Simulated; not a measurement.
Born–Oppenheimer molecular dynamics of BClFH3 (6 atoms, charge 0, multiplicity 1). It starts at the highest image of a converged band, a first-order saddle point between two minima.

These are results of an electronic-structure code, RKS B3LYP/def2-SVP, not measurements.

```yaml
ensemble: NVE (velocity Verlet)
time_step: 0.5 fs
steps_asked: 200
starting_velocities_drawn_for: 100 K
seed: 5711
```

Frames 0.5 fs apart, positions in Å, forces in eV/Å.

Velocities at 5 fs (Å/ps):

```
B -0.84 -2.51 -1.37
F 0.66 -2.08 0.72
H 6.50 9.10 -5.11
H 2.60 -10.99 -6.31
Cl -0.21 1.88 0.29
H -5.33 1.89 2.37
```

```xyz
6
Properties=species:S:1:pos:R:3:forces:R:3 time_fs=5 energy_less_start_eV=0.016 T=69
B 0.012 -0.201 0.018 -0.25 -0.14 -0.02
F 0.009 0.121 1.545 -0.18 0.18 -0.12
H 1.037 0.142 -0.470 0.31 0.03 -0.06
H -1.051 -0.025 -0.508 -0.01 0.14 0.20
Cl 0.075 -2.156 0.545 0.07 -0.27 -0.15
H 0.011 -1.035 1.621 0.06 0.06 0.16
6
Properties=species:S:1:pos:R:3:forces:R:3 time_fs=5.5 energy_less_start_eV=0.017 T=67
B 0.012 -0.203 0.017 -0.08 -0.11 -0.07
F 0.010 0.120 1.545 -0.19 0.19 -0.12
H 1.040 0.147 -0.473 0.18 -0.02 0.00
H -1.050 -0.031 -0.511 -0.04 0.15 0.20
Cl 0.075 -2.155 0.546 0.07 -0.28 -0.16
H 0.008 -1.034 1.622 0.06 0.07 0.16
6
Properties=species:S:1:pos:R:3:forces:R:3 time_fs=6 energy_less_start_eV=0.018 T=65
B 0.011 -0.204 0.017 0.09 -0.09 -0.13
F 0.010 0.119 1.545 -0.21 0.20 -0.12
H 1.044 0.152 -0.476 0.05 -0.07 0.07
H -1.048 -0.036 -0.513 -0.07 0.17 0.19
Cl 0.075 -2.154 0.546 0.08 -0.30 -0.17
H 0.006 -1.032 1.624 0.07 0.08 0.16
6
Properties=species:S:1:pos:R:3:forces:R:3 time_fs=6.5 energy_less_start_eV=0.020 T=61
B 0.011 -0.205 0.016 0.25 -0.06 -0.18
F 0.010 0.118 1.546 -0.22 0.21 -0.11
H 1.048 0.156 -0.478 -0.08 -0.12 0.13
H -1.048 -0.040 -0.515 -0.10 0.19 0.19
Cl 0.075 -2.153 0.546 0.08 -0.31 -0.18
H 0.004 -1.031 1.626 0.07 0.09 0.16
6
Properties=species:S:1:pos:R:3:forces:R:3 time_fs=7 energy_less_start_eV=0.023 T=55
B 0.011 -0.206 0.015 0.39 -0.04 -0.22
F 0.011 0.117 1.546 -0.23 0.22 -0.11
H 1.052 0.160 -0.480 -0.20 -0.16 0.18
H -1.047 -0.044 -0.517 -0.12 0.20 0.18
Cl 0.075 -2.152 0.546 0.09 -0.33 -0.19
H 0.001 -1.030 1.628 0.08 0.11 0.16
6
Properties=species:S:1:pos:R:3:forces:R:3 time_fs=7.5 energy_less_start_eV=0.026 T=50
B 0.010 -0.208 0.014 0.51 -0.03 -0.26
F 0.011 0.116 1.546 -0.24 0.23 -0.09
H 1.056 0.164 -0.482 -0.30 -0.20 0.23
H -1.046 -0.048 -0.518 -0.14 0.21 0.17
Cl 0.075 -2.151 0.546 0.09 -0.34 -0.20
H -0.001 -1.028 1.631 0.08 0.12 0.15
6
Properties=species:S:1:pos:R:3:forces:R:3 time_fs=8 energy_less_start_eV=0.029 T=45
B 0.010 -0.209 0.013 0.60 -0.02 -0.29
F 0.011 0.116 1.546 -0.25 0.23 -0.08
H 1.059 0.167 -0.483 -0.38 -0.23 0.26
H -1.046 -0.051 -0.519 -0.16 0.22 0.17
Cl 0.075 -2.151 0.546 0.09 -0.35 -0.21
H -0.002 -1.026 1.635 0.08 0.14 0.14
6
Properties=species:S:1:pos:R:3:forces:R:3 time_fs=8.5 energy_less_start_eV=0.030 T=42
B 0.010 -0.210 0.012 0.66 -0.02 -0.31
F 0.011 0.115 1.547 -0.25 0.23 -0.06
H 1.060 0.170 -0.484 -0.43 -0.25 0.28
H -1.046 -0.054 -0.519 -0.16 0.23 0.16
Cl 0.075 -2.150 0.546 0.10 -0.35 -0.22
H -0.004 -1.023 1.638 0.09 0.16 0.13
6
Properties=species:S:1:pos:R:3:forces:R:3 time_fs=9 energy_less_start_eV=0.031 T=41
B 0.010 -0.212 0.011 0.68 -0.03 -0.31
F 0.011 0.114 1.547 -0.26 0.24 -0.04
H 1.061 0.172 -0.483 -0.46 -0.26 0.29
H -1.047 -0.056 -0.519 -0.16 0.24 0.16
Cl 0.075 -2.149 0.546 0.10 -0.36 -0.23
H -0.005 -1.020 1.642 0.09 0.18 0.12
6
Properties=species:S:1:pos:R:3:forces:R:3 time_fs=9.5 energy_less_start_eV=0.030 T=43
B 0.011 -0.213 0.010 0.66 -0.06 -0.31
F 0.011 0.113 1.547 -0.26 0.24 -0.01
H 1.061 0.173 -0.483 -0.45 -0.26 0.28
H -1.048 -0.057 -0.518 -0.14 0.24 0.16
Cl 0.075 -2.148 0.546 0.11 -0.37 -0.23
H -0.006 -1.017 1.646 0.09 0.20 0.11
6
Properties=species:S:1:pos:R:3:forces:R:3 time_fs=10 energy_less_start_eV=0.027 T=47
B 0.011 -0.215 0.009 0.60 -0.09 -0.30
F 0.011 0.112 1.548 -0.26 0.24 0.02
H 1.060 0.174 -0.481 -0.42 -0.25 0.26
H -1.049 -0.058 -0.517 -0.12 0.25 0.16
Cl 0.075 -2.147 0.546 0.11 -0.37 -0.25
H -0.007 -1.013 1.651 0.09 0.22 0.10
6
Properties=species:S:1:pos:R:3:forces:R:3 time_fs=10.5 energy_less_start_eV=0.024 T=54
B 0.011 -0.216 0.008 0.51 -0.13 -0.28
F 0.011 0.112 1.548 -0.26 0.25 0.06
H 1.057 0.174 -0.479 -0.36 -0.23 0.23
H -1.051 -0.058 -0.516 -0.10 0.24 0.17
Cl 0.075 -2.147 0.546 0.11 -0.37 -0.26
H -0.008 -1.009 1.655 0.09 0.24 0.09
```

Of the whole run (100 fs, mean temperature of the second half 562 K): The conserved energy stayed within 0.043 meV per atom of its start (net change -0.015 meV per atom), so the integration is sound. The kinetic energy rose, since the run started high on the potential surface and went downhill. It ends in pieces (BClH2 + FH), so much of that is their flight and rotation, not heat. A run of 0.1 ps of so small a system gives no equilibrium averages. The orbitals stay closed-shell, which can raise the energy where a bond breaks towards radicals; this wasn't checked here.

Run time: 5.1 min on 1 thread of Arm Neoverse V1, with other jobs on the host, peak memory 0.11 GiB.
